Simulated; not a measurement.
A run for the program: U-PBE/cc-pVTZ on N2, a point of a bond scan (R = 1.309 Å).

Input:
```yaml
crystal:
  periodic: [false, false, false]
  atoms:
    - {symbol: N, position_ang: [-0.00000000, -0.00000000, -0.54544860]}
    - {symbol: N, position_ang: [0.00000000, 0.00000000, 0.76362804]}
basis:
  gaussian:
    orbitals: cc-pVTZ
hamiltonian:
  xc: {name: PBE}
magnetization: {spin_polarized: true, initial_magnetization: 0}
```

It printed:

```
Functional definition: PBE
[...]
integrals: 0.01 GiB planned
350 factors; their error is unknown
mean field: 0.11 GiB planned
mean field evaluation 1: about -2975.6843 eV, gradient 1.3e1 eV
mean field evaluation 2: about -2975.8760 eV, gradient 1.1e1 eV
mean field evaluation 4: about -2976.3205 eV, gradient 1.0e-1 eV
mean field evaluation 8: about -2976.3116 eV, gradient 1.4e-3 eV
mean field -2976.31157272 eV, -109.3774328811 hartree, gradient 3.3e-6 eV, S^2 0.000000; 0 other end points of the search recorded, 0 dependent functions left out
reference -2976.31158335 eV, -109.3774332715 hartree; 7, 7 occupied and 53, 53 virtual orbitals, 350 factors
Total energy: -2976.31158335 eV, -109.3774332715 hartree
```

Self-consistency was reached.

Cost: very roughly 0.8 core-seconds.
